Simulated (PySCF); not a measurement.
C5H10.
SMILES with atom numbers: `[CH3:1][C@@H:2]1[CH2:3][C@@H:4]1[CH3:5]` (hydrogens: H6, H7, H8 on C1; H9 on C2; H10, H11 on C3; H12 on C4; H13, H14, H15 on C5)

The closed-shell ground state was solved at several levels (PySCF, density fitting, gas phase, non-relativistic). Isolated species at its PBE0-D3(BJ)/def2-SVP geometry, gas phase.

| level | basis functions | total energy (Eh) | HOMO (eV) | LUMO (eV) | gap (eV) | dipole (D) |
| --- | --- | --- | --- | --- | --- | --- |
| PBE0/pcSseg-1 | 135 | -196.2561 | -7.63 | 1.53 | 9.16 | 0.13 |
| CAM-B3LYP/pcSseg-2 | 320 | -196.4792 | -8.99 | 1.32 | 10.31 | 0.12 |
| B3LYP/pcJ-1 | 235 | -196.5438 | -7.41 | 1.24 | 8.65 | 0.12 |

Problem. What might wB97X-D/def2-SVPD (180 basis functions) give for the same quantities?

Solution. Total energy -196.3318 Eh, HOMO -9.51 eV, LUMO 2.51 eV, gap 12.02 eV, dipole 0.11 D.

Problem. Over all these levels, which gives the widest orbital gap and which the narrowest?

Solution. wB97X-D/def2-SVPD (range-separated hybrid) has the widest, 12.02 eV, and B3LYP/pcJ-1 (global hybrid, 20 % exact exchange) the narrowest, 8.65 eV. Functional and basis both differ between the two, so the spread mixes both effects.

Problem. How far do the dipole and the HOMO energy spread over the levels?

Solution. The dipole runs from 0.11 to 0.13 D (mean 0.12 D) and the HOMO from -9.51 to -7.41 eV.

The pairwise dispersion term of wB97X-D wasn't added to the energies; at a given geometry it leaves orbitals and properties as they are.

Wall times with 15 atoms in the input: PBE0/pcSseg-1 NMR shielding, 12 s; B3LYP/pcJ-1 indirect spin-spin coupling, 28 s; TDDFT wB97X-D/def2-SVPD, 62 s; CAM-B3LYP/pcSseg-2 NMR shielding, 62 s. They ran on one thread of Intel Xeon Platinum 8488C. This isn't a like-for-like benchmark. The hosts were shared with other jobs.
